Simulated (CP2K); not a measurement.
# C3H4F2 (SMILES C/C(F)=C\F): B3LYP/6-31G(d) (spherical functions)

Aim: the energy change on altering one bond length of C3H4F2 at B3LYP/6-31G* (spherical functions), from 2 runs. 

The calculation is run with CP2K 2026.2.

1 further run of the same task is left out (set aside as unsound or not needed).

## 1. The system as given

The species is C3H4F2 (9 atoms), meant as a singlet with charge 0. As SMILES, `C/C(F)=C\F`. The shape is that of a PBE0-D4/def2-TZVP optimisation.

Bond lengths: C1–C2 1.476 Å, C2–F3 1.346 Å, C2–C4 1.323 Å, C4–F5 1.339 Å, C1–H6 1.089 Å, C1–H7 1.093 Å, C1–H8 1.093 Å, C4–H9 1.082 Å. Some angles: C1–C2–F3 114.4°, C1–C2–C4 128.4°, F3–C2–C4 117.1°, C2–C4–F5 120.9°, C2–C1–H6 110.3°, C2–C1–H7 110.4°, C2–C1–H8 110.3°, C2–C4–H9 124.5°, F5–C4–H9 114.6°, H6–C1–H7 109.0°.

## 2. A single-point energy at B3LYP/6-31G(d) (spherical functions)

Input file qs.inp:

```
&FORCE_EVAL
   METHOD QUICKSTEP
   &DFT
      BASIS_SET_FILE_NAME ./6_31gs.basis
      POTENTIAL_FILE_NAME POTENTIAL
      # Quickstep
      &QS
         METHOD GAPW
         EPS_DEFAULT 1.0E-10
      &END QS
      # real-space grids
      &MGRID
         CUTOFF 280
         REL_CUTOFF 50
         NGRIDS 4
      &END MGRID
      # no periodic images
      &POISSON
         PERIODIC NONE
         POISSON_SOLVER MULTIPOLE
      &END POISSON
      &SCF
         SCF_GUESS ATOMIC
         EPS_SCF 1.0E-07
         MAX_SCF 100
         ADDED_MOS 3
         &DIAGONALIZATION
            ALGORITHM STANDARD
         &END DIAGONALIZATION
         &MIXING
            METHOD DIRECT_P_MIXING
            ALPHA 0.4
         &END MIXING
      &END SCF
      # functional
      &XC
         &XC_FUNCTIONAL
            &HYB_GGA_XC_B3LYP
            &END HYB_GGA_XC_B3LYP
         &END XC_FUNCTIONAL
         # exact exchange
         &HF
            FRACTION 0.2
            &SCREENING
               EPS_SCHWARZ 1.0E-10
            &END SCREENING
            &MEMORY
               MAX_MEMORY 1050
            &END MEMORY
         &END HF
      &END XC
      # extra output
      &PRINT
         &MOMENTS
            PERIODIC F
            REFERENCE COM
            MAX_MOMENT 1
         &END MOMENTS
         &MO ON
            ENERGIES T
            OCCUPATION_NUMBERS T
            NDIGITS 6
            &EACH
               QS_SCF 0
            &END EACH
            ADD_LAST NUMERIC
         &END MO
         &LOWDIN ON
         &END LOWDIN
         &HIRSHFELD OFF
         &END HIRSHFELD
      &END PRINT
   &END DFT
   &SUBSYS
      &CELL
         ABC 10.3 10.7 10.2
         PERIODIC NONE
      &END CELL
      &COORD
         C     -0.083600    -0.905600    -0.707100
         C      0.463600     0.193800     0.110900
         F      1.803900     0.306600     0.067200
         C     -0.190800     1.061800     0.864700
         F     -1.525900     1.018200     0.962800
         H     -1.168900    -0.934100    -0.623300
         H      0.324300    -1.864700    -0.376800
         H      0.189000    -0.770100    -1.757300
         H      0.276900     1.847900     1.441900
      &END COORD
      &TOPOLOGY
         &CENTER_COORDINATES
         &END CENTER_COORDINATES
      &END TOPOLOGY
      &KIND C
         BASIS_SET 6-31Gs
         POTENTIAL ALL
         LEBEDEV_GRID 194
         RADIAL_GRID 100
      &END KIND
      &KIND F
         BASIS_SET 6-31Gs
         POTENTIAL ALL
         LEBEDEV_GRID 194
         RADIAL_GRID 100
      &END KIND
      &KIND H
         BASIS_SET 6-31Gs
         POTENTIAL ALL
         LEBEDEV_GRID 194
         RADIAL_GRID 100
      &END KIND
   &END SUBSYS
&END FORCE_EVAL

&GLOBAL
   PROJECT_NAME qs
   RUN_TYPE ENERGY
   PRINT_LEVEL MEDIUM
&END GLOBAL
```

Started as:

```
$ OMP_NUM_THREADS=1 cp2k.psmp -i qs.inp -o qs.out
```

Output:

```text
CP2K| version string:                                       CP2K version 2026.2
[...]
 GLOBAL| Method name                                                        CP2K
[...]
 GLOBAL| Run type                                                         ENERGY
[...]
 DFT| Spin restricted Kohn-Sham (RKS) calculation                            RKS
 DFT| Multiplicity                                                             1
[...]
 DFT| Charge                                                                   0
[...]
 FUNCTIONAL| HYB_GGA_XC_B3LYP:
[...]
 QS| Method:                                                                GAPW
[...]
 QS| Density cutoff [a.u.]:                                                140.0
[...]
 QS| Relative density cutoff [a.u.]:                                        25.0
[...]
                             - Atoms:                                          9
[...]
                             - Spherical basis functions:                     78
[...]
 Number of electrons:                                                         40
[...]
     1 P_Mix/Diag. 0.40E+00    2.6     0.50212240      -317.2194485726 -3.17E+02
[...]
    16 DIIS/Diag.  0.80E-07    1.1     0.00000004      -316.3624888298  1.14E-13
  *** SCF run converged in    16 steps ***
[...]
  Overlap energy of the core charge distribution:               0.00000964781919
  Self energy of the core charge distribution:               -302.10691506222759
  Core Hamiltonian energy:                                    -29.07182926302335
  Hartree energy:                                              77.03623507210817
  Exchange-correlation energy:                                -11.60997112303675
  Hartree-Fock Exchange energy:                                -7.42593324137575
[...]
                     Mulliken Population Analysis
 #  Atom  Element  Kind  Atomic population                           Net charge
       1     C        1          6.533433                             -0.533433
       2     C        1          5.616758                              0.383242
       3     F        2          9.312494                             -0.312494
       4     C        1          5.922319                              0.077681
       5     F        2          9.293271                             -0.293271
       6     H        3          0.820504                              0.179496
       7     H        3          0.824360                              0.175640
       8     H        3          0.824228                              0.175772
       9     H        3          0.852633                              0.147367
 # Total charge                             40.000000                 -0.000000
[...]
  Dipole moment [Debye]
    X= -0.6750347E-01 Y= -0.4680441E+00 Z= -0.3654384E+00  Total=      0.5976347
 ENERGY| Total FORCE_EVAL ( QS ) energy [hartree]           -316.362488829752863
[...]
```

Run time: 20 s. Hardware: 1 thread of Arm Neoverse V2, shared host; peak memory 0.63 GiB.

## 3. The distorted shape, same level

Input file calc.inp:

```
&GLOBAL
   PROJECT_NAME calc
   RUN_TYPE ENERGY
   PRINT_LEVEL MEDIUM
&END GLOBAL

&FORCE_EVAL
   METHOD QUICKSTEP
   &DFT
      BASIS_SET_FILE_NAME ./6_31gs.basis
      POTENTIAL_FILE_NAME POTENTIAL
      CHARGE 0
      MULTIPLICITY 1
      &QS
         METHOD GAPW
         EPS_DEFAULT 1.0E-10
      &END QS
      # plane-wave cutoff in Ry
      &MGRID
         CUTOFF 280
         REL_CUTOFF 50
         NGRIDS 4
      &END MGRID
      # no periodic images
      &POISSON
         PERIODIC NONE
         POISSON_SOLVER MULTIPOLE
      &END POISSON
      # SCF settings
      &SCF
         SCF_GUESS ATOMIC
         EPS_SCF 1.0E-07
         MAX_SCF 80
         ADDED_MOS 3
         &DIAGONALIZATION
            ALGORITHM STANDARD
         &END DIAGONALIZATION
         &MIXING
            METHOD DIRECT_P_MIXING
            ALPHA 0.4
         &END MIXING
      &END SCF
      &XC
         &XC_FUNCTIONAL
            &HYB_GGA_XC_B3LYP
            &END HYB_GGA_XC_B3LYP
         &END XC_FUNCTIONAL
         # exact exchange
         &HF
            FRACTION 0.2
            &SCREENING
               EPS_SCHWARZ 1.0E-10
               SCREEN_ON_INITIAL_P F
            &END SCREENING
            &INTERACTION_POTENTIAL
               POTENTIAL_TYPE COULOMB
            &END INTERACTION_POTENTIAL
            &MEMORY
               MAX_MEMORY 1050
            &END MEMORY
         &END HF
      &END XC
      # extra output
      &PRINT
         &MOMENTS
            PERIODIC F
            REFERENCE COM
            MAX_MOMENT 1
         &END MOMENTS
         &MO ON
            ENERGIES T
            OCCUPATION_NUMBERS T
            NDIGITS 6
            &EACH
               QS_SCF 0
            &END EACH
            ADD_LAST NUMERIC
         &END MO
         &LOWDIN ON
         &END LOWDIN
         &HIRSHFELD OFF
         &END HIRSHFELD
      &END PRINT
   &END DFT
   # atoms, cell and kinds
   &SUBSYS
      # box in angstrom
      &CELL
         ABC [angstrom] 10.4 10.8 10.3
         PERIODIC NONE
      &END CELL
      &COORD
         SCALED T
         C    0.48331649   0.41089676   0.44117010
         C    0.53593187   0.51269306   0.52058757
         F    0.66480688   0.52313750   0.51634485
         C    0.46356812   0.60512176   0.60475223
         F    0.33519312   0.60108472   0.61427650
         H    0.37896072   0.40825787   0.44930602
         H    0.52253764   0.32209120   0.47323806
         H    0.50952803   0.42344306   0.33920893
         H    0.50853928   0.67790880   0.66079107
      &END COORD
      &KIND C
         BASIS_SET 6-31Gs
         POTENTIAL ALL
         LEBEDEV_GRID 194
         RADIAL_GRID 100
      &END KIND
      &KIND F
         BASIS_SET 6-31Gs
         POTENTIAL ALL
         LEBEDEV_GRID 194
         RADIAL_GRID 100
      &END KIND
      &KIND H
         BASIS_SET 6-31Gs
         POTENTIAL ALL
         LEBEDEV_GRID 194
         RADIAL_GRID 100
      &END KIND
   &END SUBSYS
&END FORCE_EVAL
```

Started as:

```
$ OMP_NUM_THREADS=1 cp2k.psmp -i calc.inp -o calc.out
```

Output, cut to the lines that bear on the results:

```text
CP2K| version string:                                       CP2K version 2026.2
[...]
 GLOBAL| Method name                                                        CP2K
[...]
 GLOBAL| Run type                                                         ENERGY
[...]
 DFT| Spin restricted Kohn-Sham (RKS) calculation                            RKS
 DFT| Multiplicity                                                             1
[...]
 DFT| Charge                                                                   0
[...]
 FUNCTIONAL| HYB_GGA_XC_B3LYP:
[...]
 QS| Method:                                                                GAPW
[...]
 QS| Density cutoff [a.u.]:                                                140.0
[...]
 QS| Relative density cutoff [a.u.]:                                        25.0
[...]
                             - Atoms:                                          9
[...]
                             - Spherical basis functions:                     78
[...]
 Number of electrons:                                                         40
[...]
     1 P_Mix/Diag. 0.40E+00    2.7     0.49745781      -316.9850838846 -3.17E+02
[...]
    16 DIIS/Diag.  0.75E-07    1.1     0.00000003      -316.3335334475 -2.27E-13
  *** SCF run converged in    16 steps ***
[...]
  Overlap energy of the core charge distribution:               0.00000390622314
  Self energy of the core charge distribution:               -302.10691506222759
  Core Hamiltonian energy:                                    -29.42144358553823
  Hartree energy:                                              77.38319074254399
  Exchange-correlation energy:                                -11.52816575778161
  Hartree-Fock Exchange energy:                                -7.39787829665101
[...]
                     Mulliken Population Analysis
 #  Atom  Element  Kind  Atomic population                           Net charge
       1     C        1          6.523292                             -0.523292
       2     C        1          5.666180                              0.333820
       3     F        2          9.296596                             -0.296596
       4     C        1          5.928712                              0.071288
[...]
  Dipole moment [Debye]
    X= -0.3912124E-01 Y= -0.5450751E+00 Z= -0.4294151E+00  Total=      0.6950070
 ENERGY| Total FORCE_EVAL ( QS ) energy [hartree]           -316.333533447505999
[...]
```

Wall time 21 s (1 thread of Arm Neoverse V2, shared host); peak memory 0.67 GiB.

## 4. What came out

At B3LYP/6-31G* (spherical functions):

| quantity | value |
| --- | --- |
| first shape: total energy | -316.36249 Eh |
| first shape: dipole moment | 0.60 D |
| first shape: HOMO energy | -6.48 eV |
| first shape: LUMO energy | 0.88 eV |
| first shape: HOMO–LUMO gap | 7.36 eV |
| distorted shape: total energy | -316.33353 Eh |
| distorted shape: dipole moment | 0.70 D |
| distorted shape: HOMO energy | -5.82 eV |
| distorted shape: LUMO energy | -0.15 eV |
| distorted shape: HOMO–LUMO gap | 5.68 eV |
| energy change with the C2–C4 bond stretched from 1.323 to 1.521 Å | 0.788 eV |

With the C2–C4 bond stretched from 1.323 to 1.521 Å the energy rises by 0.79 eV (76.0 kJ/mol). The first shape isn't relaxed at this level, so the change isn't measured from a minimum.
